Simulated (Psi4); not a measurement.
**HF/3-21G run of C3H8O2 (2-methoxyethanol)**

What is the energy change on altering one bond length of C3H8O2 (2-methoxyethanol) at HF/3-21G? 

Program for the calculation: Psi4 1.11.

## Step 1: The system as given

C3H8O2 has 13 atoms, charge 0, and is taken as a singlet. SMILES: `COCCO`. Geometry: relaxed at PBE0-D4/def2-TZVP. This is a higher conformer, about 14 kJ/mol above the lowest found by a separate search.

Bond lengths: C1–O2 1.400 Å, O2–C3 1.400 Å, C3–C4 1.514 Å, C4–O5 1.410 Å, C1–H6 1.090 Å, C1–H7 1.099 Å, C1–H8 1.099 Å, C3–H9 1.104 Å, C3–H10 1.100 Å, C4–H11 1.097 Å, C4–H12 1.092 Å, O5–H13 0.960 Å. Some angles: C1–O2–C3 112.6°, O2–C3–C4 108.4°, C3–C4–O5 111.7°, O2–C1–H6 107.6°, O2–C1–H7 111.5°, O2–C1–H8 111.5°, O2–C3–H9 110.5°, O2–C3–H10 111.2°, C4–C3–H9 109.9°, C4–C3–H10 109.6°.

## Step 2: A single-point energy at HF/3-21G

File job.py:

```python
import psi4

psi4.set_memory('1600 MB')
psi4.set_num_threads(1)
psi4.set_output_file('run.log', False)

mol = psi4.geometry("""
C
O 1 1.400049
C 2 1.399954 1 112.63622
C 3 1.514217 2 108.44313 1 -178.87263
O 4 1.409746 3 111.71707 2 179.50593
H 1 1.090147 2 107.64501 3 179.99089
H 1 1.099145 6 108.89326 2 -120.99985
H 1 1.098808 6 108.93615 7 -117.92776
H 3 1.104171 2 110.4672 1 60.63253
H 3 1.100425 9 107.23892 2 121.27022
H 4 1.097424 5 112.00258 3 -123.14396
H 4 1.091579 11 107.50637 5 116.77974
H 5 0.960426 4 108.54083 12 -172.64771
symmetry c1
""")

psi4.set_options(dict(basis='3-21G', puream=True, e_convergence=1e-09, d_convergence=1e-08, scf_type='pk'))

e, wfn = psi4.energy("hf", molecule=mol, return_wfn=True)
psi4.oeprop(wfn, "MULLIKEN_CHARGES", "LOWDIN_CHARGES", "DIPOLE", title="HF")
print(f'total energy {e:.8f} hartree = {e * 27.211386:.5f} eV')
```

Launch:

```bash
$ python job.py
```

run.log:

```text
[...]
  Running in c1 symmetry.
[...]
  Nuclear repulsion =  189.566264276622292
[...]
  Multiplicity = 1
[...]
  Nalpha       = 21
  Nbeta        = 21
[...]
    Number of basis functions: 61
[...]
   @RHF iter   1:  -266.38343422115003   -9.05138e-01   6.29643e-03 ADIIS/DIIS
[...]
   @RHF iter  11:  -266.46270297764926   -8.07177e-12   7.98474e-09 DIIS
[...]
    Orbital Energies [Eh]
    ---------------------
    Doubly Occupied:
       1A    -20.456731     2A    -20.444695     3A    -11.221994
       4A    -11.220127     5A    -11.216106     6A     -1.390294
       7A     -1.359257     8A     -1.019305     9A     -0.912011
      10A     -0.839805    11A     -0.702448    12A     -0.668963
      13A     -0.657194    14A     -0.630767    15A     -0.586222
      16A     -0.566360    17A     -0.538021    18A     -0.479235
      19A     -0.469335    20A     -0.430356    21A     -0.415977
[...]
  @RHF Final Energy:  -266.46270297764926
   => Energetics <=
    Nuclear Repulsion Energy =            189.5662642766222916
    One-Electron Energy =                -739.6075242135079861
    Two-Electron Energy =                 283.5785569592364368
    Total Energy =                       -266.4627029776492577
[...]
 Multipole Moments:
 ------------------------------------------------------------------------------------
     Multipole            Electronic (a.u.)      Nuclear  (a.u.)        Total (a.u.)
 ------------------------------------------------------------------------------------
 L = 1.  Multiply by 2.5417464519 to convert [e a0] to [Debye]
 Dipole X            :         -0.1154524            0.6920822            0.5766298
 Dipole Y            :         -0.4560182            0.2562813           -0.1997369
 Dipole Z            :          2.8214628           -3.6533698           -0.8319070
 Magnitude           :                                                    1.0317297
[...]
  Mulliken Charges: (a.u.)
   Center  Symbol    Alpha    Beta     Spin     Total
       1     C     3.11709  3.11709  0.00000 -0.23417
       2     O     4.33385  4.33385  0.00000 -0.66770
       3     C     3.03250  3.03250  0.00000 -0.06501
       4     C     3.04468  3.04468  0.00000 -0.08937
       5     O     4.34127  4.34127  0.00000 -0.68254
       6     H     0.39218  0.39218  0.00000  0.21565
       7     H     0.41221  0.41221  0.00000  0.17557
       8     H     0.41046  0.41046  0.00000  0.17909
       9     H     0.41748  0.41748  0.00000  0.16503
      10     H     0.40087  0.40087  0.00000  0.19826
      11     H     0.40213  0.40213  0.00000  0.19574
[...]
```

On the terminal:

```text
total energy -266.46270298 hartree = -7250.81947 eV
```

Run time: 1.8 s. Hardware: 1 thread of Intel Xeon Platinum 8488C (Sapphire Rapids), shared host; peak memory 0.2 GiB.

## Step 3: The distorted shape: energy and gradient at HF/3-21G

File c3h8o2.json:

```json
{
  "schema_name": "qcschema_input",
  "schema_version": 1,
  "molecule": {
    "schema_name": "qcschema_molecule",
    "schema_version": 2,
    "symbols": ["C", "O", "C", "C", "O", "H", "H", "H", "H", "H", "H", "H", "H"],
    "geometry": [2.96563602, 3.11800275, 2.69215864, 0.43737144, 2.60116266, 2.10861121, 0.04535343, -0.39438584, -0.46430571, -2.73991391, -0.76326038, -1.00665711, -3.15244112, -2.73953596, -2.7448272, 2.99020246, 4.68590852, 4.02819501, 3.8959482, 1.47772048, 3.56294444, 4.04296889, 3.65695264, 1.00085376, 0.8528334, -2.14748477, 0.3284344, 1.05597896, 0.00264562, -2.23781368, -3.75412992, -1.07185266, 0.77573257, -3.50487504, 0.9480756, -1.86761633, -2.69815096, -4.30838659, -1.9534099],
    "molecular_charge": 0,
    "molecular_multiplicity": 1,
    "fix_symmetry": "c1"
  },
  "driver": "gradient",
  "model": {
    "method": "hf",
    "basis": "3-21G"
  },
  "keywords": {
    "puream": true,
    "e_convergence": 1e-09,
    "d_convergence": 1e-08,
    "scf_type": "pk"
  }
}
```

Launch:

```bash
$ psi4 --qcschema c3h8o2.json -n 1 --memory 1600MB
```

stdout (excerpt; [...] marks lines left out):

```text
[...]
  Running in c1 symmetry.
[...]
  Nuclear repulsion =  173.488853217172931
[...]
  Multiplicity = 1
[...]
  Nalpha       = 21
  Nbeta        = 21
[...]
    Number of basis functions: 61
[...]
   @RHF iter   1:  -266.22816888475984   -1.50523e+00   7.48455e-03 ADIIS/DIIS
[...]
   @RHF iter  14:  -266.34457266624230   -1.02318e-12   5.62288e-09 DIIS
[...]
  @RHF Final Energy:  -266.34457266624230
   => Energetics <=
    Nuclear Repulsion Energy =            173.4888532171729310
    One-Electron Energy =                -707.6954199961202221
    Two-Electron Energy =                 267.8619941127049628
    Total Energy =                       -266.3445726662422999
[...]
 Multipole Moments:
 ------------------------------------------------------------------------------------
     Multipole            Electronic (a.u.)      Nuclear  (a.u.)        Total (a.u.)
 ------------------------------------------------------------------------------------
 L = 1.  Multiply by 2.5417464519 to convert [e a0] to [Debye]
 Dipole X            :         -2.7182059            3.3696499            0.6514439
 Dipole Y            :         -1.1410316            0.3244288           -0.8166028
 Dipole Z            :         -1.2624456            1.3772871            0.1148414
 Magnitude           :                                                    1.0509081
[...]
  -Total Gradient:
     Atom            X                  Y                   Z
    ------   -----------------  -----------------  -----------------
       1       -0.027918181822     0.012726643055     0.009145845973
       2        0.045309280413     0.079278884795     0.069749700440
       3       -0.026864569687    -0.028165884851    -0.026652125688
       4        0.021041999458    -0.045444679035    -0.030229046798
       5       -0.006733443252     0.010745131495     0.010139321917
       6        0.000233244282     0.002060171216     0.001814046449
       7       -0.000490131609    -0.010060722772     0.001194644370
       8        0.000239744422    -0.000434692802    -0.010075197009
       9        0.000263502981    -0.023750053227    -0.010315553565
      10        0.001805082885    -0.013782634900    -0.020405229034
      11       -0.004634841060    -0.001801385120     0.008329277506
      12       -0.003276667599     0.008377259715    -0.004795451574
[...]
```

It took 2.3 s on 1 thread of Intel Xeon Platinum 8488C (Sapphire Rapids), shared host; peak memory 0.2 GiB.

## Step 4: What came out

At HF/3-21G:

| quantity | value |
| --- | --- |
| first shape: total energy | -266.46270 Eh |
| first shape: dipole moment | 2.62 D |
| first shape: HOMO energy | -11.32 eV |
| first shape: LUMO energy | 6.96 eV |
| first shape: HOMO–LUMO gap | 18.28 eV |
| distorted shape: total energy | -266.34457 Eh |
| distorted shape: dipole moment | 2.67 D |
| distorted shape: HOMO energy | -10.12 eV |
| distorted shape: LUMO energy | 2.71 eV |
| distorted shape: HOMO–LUMO gap | 12.83 eV |
| distorted shape: largest force on an atom | 5.909 eV/Å |
| energy change with the O2–C3 bond stretched from 1.400 to 2.100 Å | 3.214 eV |

With the O2–C3 bond stretched from 1.400 to 2.100 Å the energy rises by 3.21 eV (74 kcal/mol). The first shape isn't relaxed at this level, so the change isn't measured from a minimum.
